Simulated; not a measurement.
Program: an electronic-structure code.

Input file:

```yaml
crystal:
  periodic: [false, false, false]
  atoms:
    - { symbol: C, position_ang: [-0.351286, -0.720725, -0.670085] }
    - { symbol: Al, position_ang: [0.564224, 0.531477, 0.476157] }
    - { symbol: H, position_ang: [-1.194987, -1.147722, -0.137828] }
    - { symbol: H, position_ang: [-0.709205, -0.328962, -1.60051] }
    - { symbol: H, position_ang: [0.307521, -1.589761, -1.00321] }
    - { symbol: H, position_ang: [0.241492, 0.834573, 1.90435] }
    - { symbol: H, position_ang: [1.615609, 1.430707, 0.015828] }
basis:
  gaussian: { orbitals: STO-3G }
hamiltonian:
  xc: pbe0
  dispersion: d4
md:
  timestep: 1.0
  n_steps: 25
  ensemble: nve
  temperature: 1000.0
  initial_velocities: maxwell_boltzmann
  seed: 490678
  friction: 0.01
```

Launched with:

```bash
$ dft run input.yaml --threads 1 --pin off --max-ram 2048MiB --backend cpu --events-out ev --progress --plain --runs-dir out
```

Problem. What does the program answer?

Solution. The program refused the input.

```
Error: invalid value for `md.friction`: only applies to ensemble: nvt_langevin or npt_langevin — drop it or switch ensemble
```

Time and hardware: the PBE0-D4/STO-3G dynamics run behind this (7 atoms in its input) lasted 0.03 s of wall time on one thread of Arm Neoverse V1. The host was shared, and the program was a development build.
